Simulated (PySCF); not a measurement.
# quartet N2H: levels of theory compared

Aim: a comparison of 6 runs (UHF/STO-3G, UHF/3-21G, UB3LYP/6-31G*, UCAM-B3LYP/def2-TZVPPD, UM06-2X/def2-TZVPPD, UPBE0/def2-TZVPPD) of quartet N2H. The job is set up through a Python script.

The calculation is run with PySCF 2.14.0.

4 further runs of the same task are left out: 2 that didn't finish, 2 set aside as unsound or not needed.

## 1. The system as given

N2H: 3 atoms, total charge 0, spin state quartet. As SMILES of the parent species, `[N]=N`. Geometry: relaxed at GFN2-xTB. That shape belongs to the parent species and isn't relaxed for this state.

Bond lengths: N1–N2 1.164 Å, N2–H3 1.037 Å. Angles: N1–N2–H3 124.8°.

## 2. A single-point energy at UHF/STO-3G (run 1)

run.py reads:

```python
from pyscf import gto

mol = gto.Mole()
mol.atom = '''
N    0.715210  -0.640440   0.325220
N   -0.243160  -0.185380  -0.152740
H   -0.472040   0.825820  -0.172480
'''
mol.spin = 3
mol.max_memory = 1860
mol.basis = 'sto-3g'
mol.verbose = 4
mol.build()

mf = mol.UHF()
mf.conv_tol = 1e-10
mf.kernel()
if not mf.converged:
    mf = mf.newton().run(mf.mo_coeff, mf.mo_occ)

e_final = mf.e_tot
print('Final energy', e_final)
```

Run with:

```bash
$ OMP_NUM_THREADS=1 python run.py
```

What it wrote:

```text
PySCF version 2.14.0

[... 38 lines left out ...]
WARN: HOMO 0.113131294307891 >= LUMO -0.364061566710616
[... 62 lines left out ...]
converged SCF energy = -107.797750000973  <S^2> = 3.7512652  2S+1 = 4.0006325
Final energy -107.79775000097284
```

It took 0.62 s on 1 thread of Arm Neoverse V2, shared host; peak memory 0.12 GiB.

## 3. The energy at UHF/3-21G (run 2)

job.py reads:

```python
from pyscf import gto, scf

mol = gto.Mole()
mol.atom = 'N 0.715210 -0.640440 0.325220; N -0.243160 -0.185380 -0.152740; H -0.472040 0.825820 -0.172480'
mol.basis = '3-21g'
mol.verbose = 3
mol.spin = 3
mol.charge = 0
mol.max_memory = 1860
mol.build()

hf = scf.UHF(mol)
hf.conv_tol = 1e-10
hf.kernel()
if not hf.converged:
    hf = hf.newton().run(hf.mo_coeff, hf.mo_occ)

e_final = hf.e_tot
print('Final energy', e_final)
```

Run with:

```bash
$ OMP_NUM_THREADS=1 python job.py
```

What it wrote:

```text
WARN: HOMO 0.0401514150237436 >= LUMO -0.403525080273755

converged SCF energy = -108.61070304801  <S^2> = 3.7590748  2S+1 = 4.0045348
Final energy -108.61070304800951
```

Run time: 0.52 s. Hardware: 1 thread of Arm Neoverse V2, shared host; peak memory 0.099 GiB.

Run 3 isn't shown in full; the table further down has it.

## 4. The energy at UCAM-B3LYP/def2-TZVPPD (run 4)

input.py reads:

```python
from pyscf import gto, dft

system = gto.M(
    atom='''
N      1.351551    -1.210256     0.614577
N     -0.459506    -0.350317    -0.288637
H     -0.892026     1.560574    -0.325940
''',
    spin=3,
    max_memory=1860,
    verbose=3,
    unit='bohr',
    basis='def2-tzvppd',
    charge=0,
)

calc0 = dft.UKS(system)
calc0.xc = 'cam-b3lyp'
calc0.grids.level = 5
calc0.conv_tol = 1e-10
calc0.kernel()
if not calc0.converged:
    calc0 = calc0.newton().run(calc0.mo_coeff, calc0.mo_occ)

e_final = calc0.e_tot
print('E = %.10f Eh' % e_final)
```

Run with:

```bash
$ OMP_NUM_THREADS=1 python input.py
```

What it wrote:

```text
WARN: HOMO -0.0616493296342284 >= LUMO -0.416973345529434

converged SCF energy = -109.807392395886  <S^2> = 3.7578644  2S+1 = 4.0039303
E = -109.8073923959 Eh
```

It took 19 s on 1 thread of Arm Neoverse V2, shared host; peak memory 0.44 GiB.

Run 5 isn't shown in full; the table further down has it.

## 5. A single-point energy at UPBE0/def2-TZVPPD (run 6)

run.py reads:

```python
from pyscf import gto, dft

mol = gto.M(
    atom='N 0.715210 -0.640440 0.325220; N -0.243160 -0.185380 -0.152740; H -0.472040 0.825820 -0.172480',
    verbose=3,
    basis='def2-tzvppd',
    spin=3,
    max_memory=1860,
)

mf = dft.UKS(mol, xc='pbe0')
mf.grids.level = 5
mf.conv_tol = 1e-10
mf.kernel()
if not mf.converged:
    mf = mf.newton().run(mf.mo_coeff, mf.mo_occ)

etot = mf.e_tot
print('E(%s) = %.9f' % ('PBE0', etot))
```

Run with:

```bash
$ OMP_NUM_THREADS=1 python run.py
```

What it wrote:

```text
WARN: HOMO -0.0744698735275549 >= LUMO -0.405871145332314

WARN: HOMO -0.198210830350476 >= LUMO -0.289987143519781

WARN: HOMO -0.175797329365793 >= LUMO -0.261046980192063

WARN: HOMO -0.176241129159486 >= LUMO -0.256346295392788

WARN: HOMO -0.180992702348263 >= LUMO -0.259064273254076

WARN: HOMO -0.179826119825186 >= LUMO -0.257134386846943

WARN: HOMO -0.180000497421119 >= LUMO -0.257238478419069

WARN: HOMO -0.179932361191341 >= LUMO -0.25717538380399

WARN: HOMO -0.179899129922624 >= LUMO -0.257179709419027

WARN: HOMO -0.179863950077944 >= LUMO -0.257209335650053

WARN: HOMO -0.179858689377035 >= LUMO -0.257223556860367

WARN: HOMO -0.179859235603082 >= LUMO -0.257224313317636

WARN: HOMO -0.179859254590959 >= LUMO -0.257224596843706

converged SCF energy = -109.730840761732  <S^2> = 3.7579725  2S+1 = 4.0039843
E(PBE0) = -109.730840762
```

Wall time 12 s (1 thread of Arm Neoverse V2, shared host); peak memory 0.44 GiB.

## 6. The series

```
run                                level  integration grid  energy (Eh)  dipole moment (D)  HOMO energy (eV)  LUMO energy (eV)  wall time
  1                           UHF/STO-3G                 –  -107.797750               1.86             -7.05              2.81     0.62 s
  2                            UHF/3-21G                 –  -108.610703               2.25             -8.99             -0.10     0.52 s
  3  UB3LYP/6-31G* (spherical functions)                 5  -109.797864               1.48             -4.15                 –      3.9 s
  4               UCAM-B3LYP/def2-TZVPPD                 5  -109.807392               1.53             -6.38             -5.95       19 s
  5                  UM06-2X/def2-TZVPPD                 5  -109.800532               1.26             -6.42             -5.84       36 s
  6                    UPBE0/def2-TZVPPD                 5  -109.730841               1.40             -4.89                 –       12 s
```

## 7. What came out

| quantity | value |
| --- | --- |
| run 6: total energy | -109.73084 Eh |
| run 6: dipole moment | 1.40 D |
| run 6: HOMO energy (highest over α and β) | -4.89 eV |
| run 6: ⟨S²⟩ | 3.758 |

What this shows: The dipole moment (its size) runs from 1.26 D (UM06-2X/def2-TZVPPD) to 2.25 D (UHF/3-21G). The two ends differ in method and basis. Totals of different functionals can't be ranked against each other. In run 1 the basis is minimal, so the values are rough. All runs together took 72 s, the longest 36 s.
